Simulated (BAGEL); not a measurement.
# PBE0/def2-SVP (density fitting with qzvpp-jkfit) run of C4H4O (SMILES C#COC=C)

Aim: the energy change on altering one bond length of C4H4O at PBE0/def2-SVP (density fitting with qzvpp-jkfit), from 2 runs. 

The results are computed with BAGEL 1.2.2.

**1. The molecule**

C4H4O: 9 atoms, total charge 0, spin state singlet. SMILES: `C#COC=C`. The coordinates come from a PBE0-D4/def2-TZVP relaxation. This is one conformer, not always the lowest.

Bond lengths: C1–C2 1.198 Å, C2–O3 1.295 Å, O3–C4 1.383 Å, C4–C5 1.318 Å, C1–H6 1.063 Å, C4–H7 1.084 Å, C5–H8 1.082 Å, C5–H9 1.080 Å. Angles: C1–C2–O3 177.9°, C2–O3–C4 117.3°, O3–C4–C5 120.4°, C2–C1–H6 179.7°, O3–C4–H7 114.1°, C5–C4–H7 125.5°, C4–C5–H8 121.6°, C4–C5–H9 119.2°, H8–C5–H9 119.1°.

**2. A single-point energy at PBE0/def2-SVP (density fitting with qzvpp-jkfit)**

The input, input.json:

```json
{ "bagel" : [

{
  "title" : "molecule",
  "basis" : "svp",
  "df_basis" : "qzvpp-jkfit",
  "angstrom" : true,
  "geometry" : [
    { "atom" : "C", "xyz" : [    1.514700,    2.174000,   -0.090400 ] },
    { "atom" : "C", "xyz" : [    0.605800,    1.410700,    0.070500 ] },
    { "atom" : "O", "xyz" : [   -0.403600,    0.621700,    0.260600 ] },
    { "atom" : "C", "xyz" : [   -0.232700,   -0.713300,   -0.056700 ] },
    { "atom" : "C", "xyz" : [   -1.219300,   -1.570600,    0.111800 ] },
    { "atom" : "H", "xyz" : [    2.317400,    2.855900,   -0.231000 ] },
    { "atom" : "H", "xyz" : [    0.752500,   -0.955300,   -0.438200 ] },
    { "atom" : "H", "xyz" : [   -2.181200,   -1.260000,    0.498700 ] },
    { "atom" : "H", "xyz" : [   -1.065200,   -2.609300,   -0.142200 ] }
  ]
},
{
  "title" : "ks",
  "xc_func" : "pbe0"
},
{
  "title" : "print",
  "file" : "orbitals.molden",
  "orbitals" : true
}

]}
```

Command:

```sh
BAGEL_NUM_THREADS=1 BAGEL input.json > input.out
```

The program printed:

```text
* using 1 threads per process

  ===============================================================
  ===============================================================

  *** Geometry ***

  { "atom" : "C", "xyz" : [      2.862368,      4.108265,     -0.170831 ] },
  { "atom" : "C", "xyz" : [      1.144796,      2.665837,      0.133226 ] },
  { "atom" : "O", "xyz" : [     -0.762693,      1.174843,      0.492463 ] },
  { "atom" : "C", "xyz" : [     -0.439739,     -1.347942,     -0.107147 ] },
  { "atom" : "C", "xyz" : [     -2.304143,     -2.968004,      0.211271 ] },
  { "atom" : "H", "xyz" : [      4.379251,      5.396869,     -0.436527 ] },
  { "atom" : "H", "xyz" : [      1.422019,     -1.805255,     -0.828078 ] },
  { "atom" : "H", "xyz" : [     -4.121871,     -2.381055,      0.942406 ] },
  { "atom" : "H", "xyz" : [     -2.012936,     -4.930862,     -0.268719 ] },

  Number of auxiliary basis functions:      449

  Since a DF basis is specified, we compute 2- and 3-index integrals:
    o Being stored without compression. Storage requirement is 0.029 GB

  Number of basis functions:       90
  Number of electrons      :       36

    * METHOD: MOLECULE                             0.18

  *** Kohn-Sham DFT ***

    * Removing 15943 points whose weight is below 1.00e-10
    * Grid points: 118211

  === Nuclear Repulsion ===
   144.0473498565

       - DIIS with orbital gradients will be used.

  === KS iteration (pbe0 / svp) ===
      0       -191.71221876          0.13942789           0.31
      1       -176.89532718          0.15536956           0.30
      2       -174.12327049          0.21060043           0.29
      3       -210.52586854          0.13705212           0.30
      4       -219.17293963          0.09768265           0.30
      5       -213.93983998          0.10519648           0.30
      6       -226.26889775          0.06244979           0.30
      7       -225.54334751          0.08541243           0.30
      8       -229.03635295          0.02810979           0.30
      9       -229.36917686          0.01527107           0.30
     10       -229.47065531          0.00530145           0.30
     11       -229.48381824          0.00095412           0.30
     12       -229.48354028          0.00121368           0.30
     13       -229.48431608          0.00006946           0.30
     14       -229.48431717          0.00005294           0.30
     15       -229.48431862          0.00001557           0.30
     16       -229.48431873          0.00000532           0.30
     17       -229.48431874          0.00000150           0.31
     18       -229.48431874          0.00000089           0.30
     19       -229.48431874          0.00000038           0.30
     20       -229.48431874          0.00000010           0.30
     21       -229.48431874          0.00000003           0.30
     22       -229.48431874          0.00000002           0.31
     23       -229.48431875          0.00000000           0.30
    * SCF iteration converged.

    * Permanent dipole moment:
           (   -0.149058,     0.514857,     0.150636) a.u.

    * METHOD: KS                                   7.77

    * METHOD: PRINT                                0.01

  ===============================================================
```

It took 8.1 s on 1 thread of Arm Neoverse V2, shared host; peak memory 0.48 GiB.

**3. The distorted shape, same level**

The input, job.json:

```json
{ "bagel" : [

{
  "title" : "molecule",
  "basis" : "svp",
  "df_basis" : "qzvpp-jkfit",
  "angstrom" : true,
  "geometry" : [
    { "atom" : "C", "xyz" : [    2.698638,    3.202776,   -0.292603 ] },
    { "atom" : "C", "xyz" : [    1.789738,    2.439476,   -0.131703 ] },
    { "atom" : "O", "xyz" : [    0.780338,    1.650476,    0.058397 ] },
    { "atom" : "C", "xyz" : [    0.951238,    0.315476,   -0.258903 ] },
    { "atom" : "C", "xyz" : [   -1.219300,   -1.570600,    0.111800 ] },
    { "atom" : "H", "xyz" : [    3.501338,    3.884676,   -0.433203 ] },
    { "atom" : "H", "xyz" : [    1.936438,    0.073476,   -0.640403 ] },
    { "atom" : "H", "xyz" : [   -2.181200,   -1.260000,    0.498700 ] },
    { "atom" : "H", "xyz" : [   -1.065200,   -2.609300,   -0.142200 ] }
  ]
},
{
  "title" : "ks",
  "xc_func" : "pbe0",
  "charge" : 0
},
{
  "title" : "print",
  "file" : "orbitals.molden",
  "orbitals" : true
}

]}
```

Command:

```sh
BAGEL_NUM_THREADS=1 BAGEL job.json > job.out
```

The program printed:

```text
* using 1 threads per process

  ===============================================================
  ===============================================================

  *** Geometry ***

  { "atom" : "C", "xyz" : [      5.099687,      6.052369,     -0.552940 ] },
  { "atom" : "C", "xyz" : [      3.382115,      4.609942,     -0.248883 ] },
  { "atom" : "O", "xyz" : [      1.474625,      3.118948,      0.110354 ] },
  { "atom" : "C", "xyz" : [      1.797579,      0.596163,     -0.489256 ] },
  { "atom" : "C", "xyz" : [     -2.304143,     -2.968004,      0.211271 ] },
  { "atom" : "H", "xyz" : [      6.616570,      7.340974,     -0.818635 ] },
  { "atom" : "H", "xyz" : [      3.659337,      0.138850,     -1.210186 ] },
  { "atom" : "H", "xyz" : [     -4.121871,     -2.381055,      0.942406 ] },
  { "atom" : "H", "xyz" : [     -2.012936,     -4.930862,     -0.268719 ] },

  Number of auxiliary basis functions:      449

  Since a DF basis is specified, we compute 2- and 3-index integrals:
    o Being stored without compression. Storage requirement is 0.029 GB

  Number of basis functions:       90
  Number of electrons      :       36

    * METHOD: MOLECULE                             0.17

  *** Kohn-Sham DFT ***

    * Removing 13896 points whose weight is below 1.00e-10
    * Grid points: 120258

  === Nuclear Repulsion ===
   125.5054010485

       - DIIS with orbital gradients will be used.

  === KS iteration (pbe0 / svp) ===
      0       -176.99013583          0.15495296           0.32
      1       -120.06399639          0.13073530           0.31
      2       -143.26399016          0.17900214           0.31
      3       -206.37558737          0.10601894           0.31
      4       -207.94706165          0.08433071           0.30
      5       -204.52305372          0.09117140           0.30
      6       -227.80875777          0.03910309           0.31
      7       -227.13651269          0.04176263           0.31
      8       -228.56473135          0.02422933           0.31
      9       -228.87384744          0.02010643           0.29
     10       -229.06023239          0.00918167           0.29
     11       -229.10577463          0.00311861           0.30
     12       -229.11060372          0.00133614           0.31
     13       -229.11210334          0.00076277           0.31
     14       -229.11255286          0.00039657           0.31
     15       -229.11227027          0.00095890           0.30
     16       -229.11286651          0.00044708           0.30
     17       -229.11285627          0.00041832           0.31
     18       -229.11300301          0.00008536           0.31
     19       -229.11300874          0.00004974           0.31
     20       -229.11300964          0.00003016           0.31
     21       -229.11301002          0.00002921           0.30
     22       -229.11301058          0.00000660           0.31
     23       -229.11301073          0.00000691           0.30
     24       -229.11301083          0.00000586           0.30
     25       -229.11301000          0.00000839           0.31
     26       -229.11300998          0.00000317           0.31
     27       -229.11300990          0.00000327           0.31
     28       -229.11300985          0.00000274           0.31
     29       -229.11300986          0.00000131           0.31
     30       -229.11300986          0.00000132           0.31
     31       -229.11300986          0.00000053           0.31
     32       -229.11300986          0.00000049           0.30
     33       -229.11300986          0.00000026           0.30
     34       -229.11300986          0.00000045           0.30
     35       -229.11300986          0.00000020           0.32
     36       -229.11300986          0.00000020           0.32
     37       -229.11300986          0.00000006           0.31
     38       -229.11300986          0.00000007           0.31
     39       -229.11300986          0.00000002           0.31
     40       -229.11300986          0.00000006           0.31
     41       -229.11300986          0.00000001           0.31
     42       -229.11300986          0.00000001           0.30
    * SCF iteration converged.

    * Permanent dipole moment:
           (   -0.828015,    -0.361927,     0.211201) a.u.

    * METHOD: KS                                  13.75

    * METHOD: PRINT                                0.01

  ===============================================================
```

Wall time 14 s (1 thread of Arm Neoverse V2, shared host); peak memory 0.48 GiB.

**4. Outcome**

At PBE0/def2-SVP (density fitting with qzvpp-jkfit):

```
                                                         quantity          value
                                        first shape: total energy  -229.48432 Eh
                                       first shape: dipole moment         1.42 D
                                         first shape: HOMO energy       -6.90 eV
                                         first shape: LUMO energy        0.22 eV
                                       first shape: HOMO–LUMO gap        7.12 eV
                                    distorted shape: total energy  -229.11301 Eh
                                   distorted shape: dipole moment         2.36 D
                                     distorted shape: HOMO energy       -4.85 eV
                                     distorted shape: LUMO energy       -3.68 eV
                                   distorted shape: HOMO–LUMO gap        1.17 eV
energy change with the C4–C5 bond stretched from 1.318 to 2.899 Å      10.104 eV
```

One bond (distorted shape) is far stretched, which a spin-restricted single reference describes badly; a broken-symmetry solution may lie lower. With the C4–C5 bond stretched from 1.318 to 2.899 Å the energy rises by 10.10 eV (975 kJ/mol). The first shape isn't relaxed at this level, so the change isn't measured from a minimum. A restricted reference can't describe the breaking bond well at this length.
